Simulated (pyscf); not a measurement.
This saddle point was located with ωB97X-D3(BJ)/def2-SVP in PySCF.

```
Hf
O 1 2.1210
H 2 0.9653 1 132.11
H 2 1.2030 3 121.52 1 93.92
H 4 1.0546 2 144.92 3 -137.49
Cl 1 2.3268 5 112.65 4 -97.51
Cl 1 2.3424 5 83.55 4 157.20
Cl 1 2.3474 5 130.56 4 60.51
```

Surface: singlet, charge 0. Lowest wavenumbers (cm⁻¹): 1208i, 52, 94, 109, 120.

**Question.** Which two sides does it connect, and which bonds change?

**Answer.** `[OH][Hf]([Cl])([Cl])[Cl]` + `[H][H]` <-> `[OH2]` + `[Cl][HfH]([Cl])[Cl]`, a four-centre exchange read from left to right: Hf–O, H–H broken and H–O, H–Hf formed. At ωB97M-D3(BJ)/def2-TZVP it lies +34.6 kcal/mol from the left side and -5.8 kcal/mol from the right (each side as separated species at their lowest minima found). On the product side the descent ends in an adduct with a Hf–O contact, 20.8 kcal/mol under the separated species and 12.5 kcal/mol under the saddle at ωB97X-D3(BJ)/def2-TZVP. At ωB97M-D3(BJ) the saddle lies under the separated products, which points to a path from their complex (located at ωB97X-D3(BJ) alone), and parting the products costs more than the saddle. What is counted as broken (Hf–O) persists as a longer contact in the product adduct; parting that adduct is a step of its own. At the saddle there is also a short H–Hf contact that neither side keeps. This is the saddle that the search found; another between the same sides may lie lower. Elements past Kr carry the def2 core potentials, without spin-orbit coupling.
